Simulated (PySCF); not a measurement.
`C[C@@H]1C=C[C@H]1F`, C$_{5}$H$_{7}$F

Molfile (atoms numbered from 1):
```
C5H7F
     RDKit          3D

 13 13  0  0  0  0  0  0  0  0999 V2000
   -1.5696    0.3203   -0.3582 C   0  0  0  0  0  0  0  0  0  0  0  0
   -0.2780    0.2531    0.4375 C   0  0  2  0  0  0  0  0  0  0  0  0
    0.9308    0.9585   -0.1318 C   0  0  0  0  0  0  0  0  0  0  0  0
    1.6800   -0.1377   -0.1997 C   0  0  0  0  0  0  0  0  0  0  0  0
    0.5763   -1.0387    0.2853 C   0  0  1  0  0  0  0  0  0  0  0  0
    0.8145   -1.7288    1.4493 F   0  0  0  0  0  0  0  0  0  0  0  0
   -1.9920    1.3209   -0.3030 H   0  0  0  0  0  0  0  0  0  0  0  0
   -2.2967   -0.3844    0.0388 H   0  0  0  0  0  0  0  0  0  0  0  0
   -1.3846    0.0802   -1.4032 H   0  0  0  0  0  0  0  0  0  0  0  0
   -0.4597    0.4885    1.4880 H   0  0  0  0  0  0  0  0  0  0  0  0
    1.0854    1.9879   -0.3959 H   0  0  0  0  0  0  0  0  0  0  0  0
    2.6916   -0.3536   -0.4856 H   0  0  0  0  0  0  0  0  0  0  0  0
    0.1975   -1.7657   -0.4391 H   0  0  0  0  0  0  0  0  0  0  0  0
  1  2  1  0
  2  3  1  0
  3  4  2  0
  4  5  1  0
  5  6  1  0
  5  2  1  0
  1  7  1  0
  1  8  1  0
  1  9  1  0
  2 10  1  1
  3 11  1  0
  4 12  1  0
  5 13  1  6
M  END
```

Method: GIAO KT3/pcSseg-1 magnetisability, rotational g tensor and spin-rotation constants, non-relativistic, gas phase in PySCF. Geometry: GFN2-xTB.

**Question.** How diamagnetic is it, and how anisotropic?

**Answer.** Isotropic -810 × 10⁻³⁰ J/T², or -48.8 × 10⁻⁶ cm³/mol; principal values -896, -778, -756 × 10⁻³⁰ J/T², anisotropy 130 × 10⁻³⁰ J/T² (root of half the summed squared differences of the principal values). The susceptibility is in cgs units.

**Question.** Split it along the inertial axes a, b, c into diamagnetic and paramagnetic parts about the centre of mass, with the quadrupole moment.

**Answer.** 
```tsv
axis	χ (10⁻⁶ cm³/mol)	diamagnetic (10⁻⁶ cm³/mol)	paramagnetic (10⁻⁶ cm³/mol)	summed x² of all electrons (Å²)	quadrupole Θ (D Å)
a	-51.0	-297.7	246.6	83.8	-2.27
b	-46.6	-431.4	384.8	52.2	+1.41
c	-48.8	-576.9	528.1	17.9	+0.86
```
Anisotropies 2χaa − χbb − χcc = -6.7 and 2χbb − χaa − χcc = +6.7 × 10⁻⁶ cm³/mol. Θ is traceless in Buckingham's convention.

**Question.** And the rotational g tensor?

**Answer.** 
```csv
axis,rotational constant (GHz),g,nuclear part,electronic part
a,5.5263,-0.0289,0.6114,-0.6403
b,3.3590,-0.0280,0.5793,-0.6073
c,2.3762,-0.0170,0.5726,-0.5896
```
Asymmetric top; isotopes 12C, 19F, 1H; no vibrational averaging.

Run time: the PySCF run behind this (13 atoms in its input) took 29 s of wall time on one thread of Arm Neoverse N1, with a peak memory of 0.55 GiB. The host was shared, so the time is rough.
